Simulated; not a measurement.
**PdS (P4₂/m, No. 84)**

All values below come from RPBE (PAW).

Run with plane-wave cutoff 520 eV, scalar-relativistic PAW data made under PBE.

Cell (relaxed at this level):

```
PdS
1.0
    6.57797     0.00000     0.00000
    0.00000     6.57797     0.00000
    0.00000     0.00000     6.72257
Pd S
8 8
Direct
  0.00000   0.50000   0.00000
  0.50000   0.00000   0.50000
  0.00000   0.00000   0.25000
  0.00000   0.00000   0.75000
  0.46799   0.25665   0.00000
  0.53201   0.74335   0.00000
  0.74335   0.46799   0.50000
  0.25665   0.53201   0.50000
  0.19250   0.30804   0.22748
  0.80750   0.69196   0.22748
  0.69196   0.19250   0.72748
  0.30804   0.80750   0.72748
  0.80750   0.69196   0.77252
  0.19250   0.30804   0.77252
  0.30804   0.80750   0.27252
  0.69196   0.19250   0.27252
```

```json
{
  "bulk_modulus": "99.6 GPa",
  "pressure derivative B′ of the bulk modulus": "5.4"
}
```

Note: the run has no spin polarisation, so it can have missed a magnetic state; the volume lies 6 % above that of the published cell; the bulk modulus comes from volumes at which shape and atoms were relaxed.

The computed numbers hold no vibrational or temperature effects.
